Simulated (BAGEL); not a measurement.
# One shape, several levels: doublet [B2PH7]−

Wanted: a comparison of 3 runs (UHF/3-21G, ROHF/6-31G*, ROHF/def2-SVPD) of doublet [B2PH7]−. 

Program for the calculation: BAGEL 1.2.2.

### 1 The molecule

The species is [B2PH7]− (10 atoms), meant as a doublet with charge -1. As SMILES of the parent species, `B[PH2+][BH3-]`. Geometry: relaxed at GFN2-xTB. This is one conformer, not always the lowest. That shape belongs to the parent species and isn't relaxed for this state.

Bond lengths: B1–P2 1.835 Å, P2–B3 1.948 Å, B1–H4 1.168 Å, B1–H5 1.167 Å, P2–H6 1.383 Å, P2–H7 1.384 Å, B3–H8 1.189 Å, B3–H9 1.192 Å, B3–H10 1.192 Å. Some angles: B1–P2–B3 109.9°, B1–P2–H6 110.2°, B1–P2–H7 110.2°, B3–P2–H6 113.6°, B3–P2–H7 113.9°, P2–B1–H4 119.5°, P2–B1–H5 119.5°, P2–B3–H8 104.5°, P2–B3–H9 104.7°, P2–B3–H10 104.8°.

### 2 The energy at UHF/3-21G (density fitting with qzvpp-jkfit) (run 1)

File hf.json:

```json
{ "bagel" : [

{
  "title" : "molecule",
  "basis" : "3-21g",
  "df_basis" : "qzvpp-jkfit",
  "angstrom" : true,
  "geometry" : [
    { "atom" : "B", "xyz" : [      -1.337570,       0.322430,      -1.001140 ] },
    { "atom" : "P", "xyz" : [       0.153200,       0.715070,      -0.005340 ] },
    { "atom" : "B", "xyz" : [       0.882520,      -0.916050,       0.770480 ] },
    { "atom" : "H", "xyz" : [      -2.380750,       0.267450,      -0.477810 ] },
    { "atom" : "H", "xyz" : [      -1.215440,       0.004950,      -2.117760 ] },
    { "atom" : "H", "xyz" : [      -0.139400,       1.691490,       0.929760 ] },
    { "atom" : "H", "xyz" : [       1.062190,       1.429400,      -0.765390 ] },
    { "atom" : "H", "xyz" : [       1.832650,      -0.554150,       1.387120 ] },
    { "atom" : "H", "xyz" : [       0.000570,      -1.351600,       1.443890 ] },
    { "atom" : "H", "xyz" : [       1.142040,      -1.608990,      -0.163820 ] }
  ]
},

{ "title" : "uhf", "charge" : -1, "nopen" : 1 },

{ "title" : "print", "file" : "orbitals.molden", "orbitals" : true }

]}
```

On the command line:

```console
$ BAGEL_NUM_THREADS=1 BAGEL hf.json > hf.out
```

What it wrote:

```text
* using 1 threads per process

  ===============================================================
  ===============================================================

  *** Geometry ***

  { "atom" : "B", "xyz" : [     -2.527641,      0.609304,     -1.891880 ] },
  { "atom" : "P", "xyz" : [      0.289506,      1.351286,     -0.010091 ] },
  { "atom" : "B", "xyz" : [      1.667721,     -1.731084,      1.455996 ] },
  { "atom" : "H", "xyz" : [     -4.498965,      0.505407,     -0.902930 ] },
  { "atom" : "H", "xyz" : [     -2.296849,      0.009354,     -4.001986 ] },
  { "atom" : "H", "xyz" : [     -0.263428,      3.196453,      1.756992 ] },
  { "atom" : "H", "xyz" : [      2.007248,      2.701175,     -1.446377 ] },
  { "atom" : "H", "xyz" : [      3.463207,     -1.047192,      2.621277 ] },
  { "atom" : "H", "xyz" : [      0.001077,     -2.554154,      2.728557 ] },
  { "atom" : "H", "xyz" : [      2.158143,     -3.040550,     -0.309575 ] },

  Number of auxiliary basis functions:      404

  Since a DF basis is specified, we compute 2- and 3-index integrals:
    o Being stored without compression. Storage requirement is 0.007 GB

  Number of basis functions:       45
  Number of electrons      :       32

    * METHOD: MOLECULE                             0.11

  *** Open-shell HF ***

  === Nuclear Repulsion ===
    95.7488727379

      * DIIS with orbital gradients will be used.

  === UHF iteration (3-21g) ===
      0       -391.98211587          0.03386205           0.03
      1       -392.05203572          0.00755982           0.03
      2       -392.05795624          0.00242665           0.03
      3       -392.05865719          0.00064256           0.03
      4       -392.05886442          0.00012136           0.03
      5       -392.05890842          0.00004788           0.03
      6       -392.05891822          0.00001483           0.03
      7       -392.05892052          0.00000662           0.03
      8       -392.05892121          0.00000130           0.03
      9       -392.05892125          0.00000056           0.03
     10       -392.05892126          0.00000026           0.03
     11       -392.05892126          0.00000012           0.03
     12       -392.05892126          0.00000004           0.03
     13       -392.05892126          0.00000001           0.03
     14       -392.05892126          0.00000001           0.03
    * SCF iteration converged.

    * S^2 (UHF) is 0.7632

    * Permanent dipole moment:
           (   -0.725345,    -1.362068,    -0.298249) a.u.

    * METHOD: UHF                                  0.58

    * METHOD: PRINT                                0.01

  ===============================================================
```

It took 0.83 s on 1 thread of Arm Neoverse V1, shared host.

### 3 A single-point energy at ROHF/6-31G(d) (density fitting with qzvpp-jkfit, spherical functions) (run 2)

File input.json:

```json
{ "bagel": [

{
  "title": "molecule",
  "basis": "6-31gs.json",
  "df_basis": "qzvpp-jkfit",
  "angstrom": true,
  "geometry": [
    { "atom": "B", "xyz": [   -1.337570,    0.322430,   -1.001140 ] },
    { "atom": "P", "xyz": [    0.153200,    0.715070,   -0.005340 ] },
    { "atom": "B", "xyz": [    0.882520,   -0.916050,    0.770480 ] },
    { "atom": "H", "xyz": [   -2.380750,    0.267450,   -0.477810 ] },
    { "atom": "H", "xyz": [   -1.215440,    0.004950,   -2.117760 ] },
    { "atom": "H", "xyz": [   -0.139400,    1.691490,    0.929760 ] },
    { "atom": "H", "xyz": [    1.062190,    1.429400,   -0.765390 ] },
    { "atom": "H", "xyz": [    1.832650,   -0.554150,    1.387120 ] },
    { "atom": "H", "xyz": [    0.000570,   -1.351600,    1.443890 ] },
    { "atom": "H", "xyz": [    1.142040,   -1.608990,   -0.163820 ] }
  ]
},
{
  "title": "rohf",
  "charge": -1,
  "nopen": 1
},
{
  "title": "print",
  "file": "orbitals.molden",
  "orbitals": true
}

]}
```

The basis set 6-31G* is read from a file made from the Basis Set Exchange's data (not shown).

On the command line:

```console
$ BAGEL_NUM_THREADS=1 BAGEL input.json > input.out
```

What it wrote:

```text
* using 1 threads per process

  ===============================================================
  ===============================================================

  *** Geometry ***

  { "atom" : "B", "xyz" : [     -2.527641,      0.609304,     -1.891880 ] },
  { "atom" : "P", "xyz" : [      0.289506,      1.351286,     -0.010091 ] },
  { "atom" : "B", "xyz" : [      1.667721,     -1.731084,      1.455996 ] },
  { "atom" : "H", "xyz" : [     -4.498965,      0.505407,     -0.902930 ] },
  { "atom" : "H", "xyz" : [     -2.296849,      0.009354,     -4.001986 ] },
  { "atom" : "H", "xyz" : [     -0.263428,      3.196453,      1.756992 ] },
  { "atom" : "H", "xyz" : [      2.007248,      2.701175,     -1.446377 ] },
  { "atom" : "H", "xyz" : [      3.463207,     -1.047192,      2.621277 ] },
  { "atom" : "H", "xyz" : [      0.001077,     -2.554154,      2.728557 ] },
  { "atom" : "H", "xyz" : [      2.158143,     -3.040550,     -0.309575 ] },

  Number of auxiliary basis functions:      404

  Since a DF basis is specified, we compute 2- and 3-index integrals:
    o Being stored without compression. Storage requirement is 0.012 GB

  Number of basis functions:       60
  Number of electrons      :       32

    * METHOD: MOLECULE                             0.15

  *** Open-shell HF ***

  === Nuclear Repulsion ===
    95.7488727379

      * DIIS with orbital gradients will be used.

  === ROHF iteration (6-31gs.json) ===
      0       -393.97222861          0.03351037           0.05
      1       -394.07824005          0.01023353           0.05
      2       -394.08944170          0.00358006           0.05
      3       -394.09079762          0.00102635           0.05
      4       -394.09101894          0.00016812           0.05
      5       -394.09104670          0.00006211           0.05
      6       -394.09105070          0.00001975           0.05
      7       -394.09105185          0.00001001           0.05
      8       -394.09105203          0.00000262           0.05
      9       -394.09105222          0.00000113           0.05
     10       -394.09105225          0.00000045           0.05
     11       -394.09105225          0.00000017           0.05
     12       -394.09105225          0.00000004           0.05
     13       -394.09105225          0.00000002           0.05
     14       -394.09105225          0.00000001           0.05
    * SCF iteration converged.

    * S^2 (ROHF) is 0.7500

    * Permanent dipole moment:
           (   -0.646474,    -1.382863,    -0.238651) a.u.

    * METHOD: ROHF                                 0.82

    * METHOD: PRINT                                0.01

  ===============================================================
```

Wall time 1.1 s (1 thread of Arm Neoverse V1, shared host).

### 4 The energy at ROHF/def2-SVPD (density fitting with qzvpp-jkfit) (run 3)

Edit hf.json of step 2 so:

```diff
@@ -4,3 +4,3 @@
   "title" : "molecule",
-  "basis" : "3-21g",
+  "basis" : "def2-svpd.json",
   "df_basis" : "qzvpp-jkfit",
@@ -21,5 +21,13 @@
 
-{ "title" : "uhf", "charge" : -1, "nopen" : 1 },
+{
+  "title" : "rohf",
+  "charge" : -1,
+  "nopen" : 1
+},
 
-{ "title" : "print", "file" : "orbitals.molden", "orbitals" : true }
+{
+  "title" : "print",
+  "file" : "orbitals.molden",
+  "orbitals" : true
+}
```

The basis set def2-SVPD is read from a file made from the Basis Set Exchange's data (not shown).

On the command line:

```console
$ BAGEL_NUM_THREADS=1 BAGEL hf.json > hf.out
```

What it wrote:

```text
* using 1 threads per process

  ===============================================================
  ===============================================================

  *** Geometry ***

  { "atom" : "B", "xyz" : [     -2.527641,      0.609304,     -1.891880 ] },
  { "atom" : "P", "xyz" : [      0.289506,      1.351286,     -0.010091 ] },
  { "atom" : "B", "xyz" : [      1.667721,     -1.731084,      1.455996 ] },
  { "atom" : "H", "xyz" : [     -4.498965,      0.505407,     -0.902930 ] },
  { "atom" : "H", "xyz" : [     -2.296849,      0.009354,     -4.001986 ] },
  { "atom" : "H", "xyz" : [     -0.263428,      3.196453,      1.756992 ] },
  { "atom" : "H", "xyz" : [      2.007248,      2.701175,     -1.446377 ] },
  { "atom" : "H", "xyz" : [      3.463207,     -1.047192,      2.621277 ] },
  { "atom" : "H", "xyz" : [      0.001077,     -2.554154,      2.728557 ] },
  { "atom" : "H", "xyz" : [      2.158143,     -3.040550,     -0.309575 ] },

  Number of auxiliary basis functions:      404

  Since a DF basis is specified, we compute 2- and 3-index integrals:
    o Being stored without compression. Storage requirement is 0.047 GB

  Number of basis functions:      120
  Number of electrons      :       32

    * METHOD: MOLECULE                             0.20

  *** Open-shell HF ***

  === Nuclear Repulsion ===
    95.7488727379

      * DIIS with orbital gradients will be used.

  === ROHF iteration (def2-svpd.json) ===
      0       -393.81494040          0.03050198           0.12
      1       -393.96536714          0.01145844           0.12
      2       -393.98427127          0.00408488           0.12
      3       -393.98709371          0.00107022           0.13
      4       -393.98742841          0.00019183           0.12
      5       -393.98746888          0.00009973           0.13
      6       -393.98747690          0.00004144           0.12
      7       -393.98747998          0.00001976           0.12
      8       -393.98748068          0.00000461           0.12
      9       -393.98748078          0.00000149           0.12
     10       -393.98748078          0.00000062           0.12
     11       -393.98748075          0.00000025           0.12
     12       -393.98748075          0.00000012           0.13
     13       -393.98748074          0.00000005           0.12
     14       -393.98748074          0.00000003           0.12
     15       -393.98748074          0.00000001           0.13
     16       -393.98748074          0.00000001           0.12
    * SCF iteration converged.

    * S^2 (ROHF) is 0.7500

    * Permanent dipole moment:
           (   -0.721868,    -1.283648,    -0.308048) a.u.

    * METHOD: ROHF                                 2.27

    * METHOD: PRINT                                0.04

  ===============================================================
```

Wall time 2.7 s (1 thread of Arm Neoverse V1, shared host); peak memory 0.14 GiB.

### 5 All runs side by side

```tsv
run	level	energy (Eh)	⟨S²⟩	wall time
1	UHF/3-21G (density fitting with qzvpp-jkfit)	-392.058921	0.763	0.83 s
2	ROHF/6-31G* (density fitting with qzvpp-jkfit, spherical functions)	-394.091052	0.750	1.1 s
3	ROHF/def2-SVPD (density fitting with qzvpp-jkfit)	-393.987481	0.750	2.7 s
```

### 6 What came out

| quantity | value |
| --- | --- |
| run 3: total energy | -393.98748 Eh |
| run 3: ⟨S²⟩ | 0.750 |

**Reading.** Over the runs the total energy spans 55.297 eV. All runs together took 4.6 s, the longest 2.7 s.
